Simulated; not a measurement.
Reaction (isomerisation): `C=C1OCC1=O` → `C=C1CC(=O)O1`

Isolated molecules relaxed with PBE0-D4/def2-TZVP; ΔE leaves out vibrations. CCSD(T)/CBS adds triple-zeta CCSD(T) − MP2 to the extrapolated MP2 energy (def2 sets, frozen cores). Functionals use def2-TZVPP. HSE06 is defined as in plane-wave codes.

`C=C1OCC1=O`:

Z-matrix (Å, degrees):
```
C
C 1 1.530
O 1 1.448 2 88.2
H 1 1.092 2 115.7 3 113.8
H 1 1.092 2 115.7 3 -113.7
O 2 1.189 1 136.6 3 -180.0
C 2 1.493 1 85.9 3 0.0
C 7 1.323 2 137.7 1 180.0
H 8 1.081 7 118.5 2 0.0
H 8 1.082 7 122.1 2 -180.0
```

`C=C1CC(=O)O1`:

```xyz
10

C     0.946    0.344   -1.470
C     0.352    0.168   -0.311
C    -0.861   -0.494    0.270
C    -0.309    0.071    1.568
O    -0.570    0.101    2.717
O     0.780    0.646    0.934
H     0.513   -0.077   -2.366
H     1.866    0.908   -1.546
H    -1.828   -0.084   -0.023
H    -0.888   -1.583    0.230
```

(1) Is it downhill or uphill in electronic energy at CCSD(T)/CBS, and by how much? (Estimate.)

(2) What do these levels give: LDA (SPW92), revPBE-D4, ωB97X-V, B2PLYP, PBE, revPBE, BLYP, HSE06, LC-ωPBE, SCS-MP2/def2-TZVPP, HF/CBS(def2), CCSD/CBS(def2)? (Best estimate.)

Largest T1 diagnostic among the species: 0.015.

Answers

(1) The calculation gave: Downhill: ΔE = -82.5 kJ/mol.

(2) The program gave: LDA (SPW92) -89.8, revPBE-D4 -78.7, ωB97X-V -85.5, B2PLYP -82.0, PBE -81.4, revPBE -79.1, BLYP -74.7, HSE06 -84.6, LC-ωPBE -91.5, SCS-MP2/def2-TZVPP -84.0, HF/CBS(def2) -82.1, CCSD/CBS(def2) -83.0 kJ/mol.

From PBE to PBE0 (25 % exact exchange), in def2-TZVPP and without D4, ΔE moves by −3.4 kJ/mol. Leaving LDA and LC-ωPBE aside and taking each functional with its dispersion term where it has one, the values, not all of them listed here, spread over 14.3 kJ/mol, from PBE-QIDH to BLYP-D4. LDA lies −8.4 kJ/mol from PBE without D4.

Wall-clock times of runs on species here (10 atoms): BLYP-D4/def2-TZVPP single point (2 runs), 1.2 to 1.9 s each; LC-wPBE/def2-TZVPP single point (2 runs), 1.6 to 2.3 s each; PBE-D4/def2-TZVPP single point (2 runs), 1.6 to 2.3 s each; wB97X-V/def2-TZVPP single point (2 runs), 3.9 to 7 s each; PBE0-D4/def2-TZVP relaxation (2 runs), 16 to 25 s each; PBE0-D4/def2-TZVP vibrational analysis (2 runs), 1.9 to 2.5 min each. They ran on 4 threads of Arm Neoverse V1 or Intel Xeon Platinum 8488C. The hosts were shared with other jobs. The program was a development build.
